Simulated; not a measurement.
For Ge (P6₃/mmc, No. 194; start mp-1091415; another form than the element's usual one), PBEsol (plane waves, PAW) gives:

| Property | Result |
|---|---|
| lattice parameter a | 4.004 Å |
| lattice parameter c | 13.145 Å |

**Question.** What does PBE-D3(BJ) (plane waves, PAW) give for the same quantities?

**Answer.** 
- lattice constant a: 4.021 Å (increases by 0.4 %)
- lattice parameter c: 13.204 Å (goes up by 0.4 %)

Changes are worked out from the printed values.

Unless a cell is named, each level is at its own relaxed cell (PBEsol 22.81, PBE-D3(BJ) 23.11 Å³/atom).

Caveats: the relaxation could not lower the start's symmetry, so the cell can be a saddle point above a distorted one (PBEsol, PBE-D3(BJ)). The program's density-functional and Hartree–Fock values are scalar-relativistic unless marked +SOC, with PAW data made under PBE.

A start named mp-… is a Materials Project structure, which can be a computed phase never made.
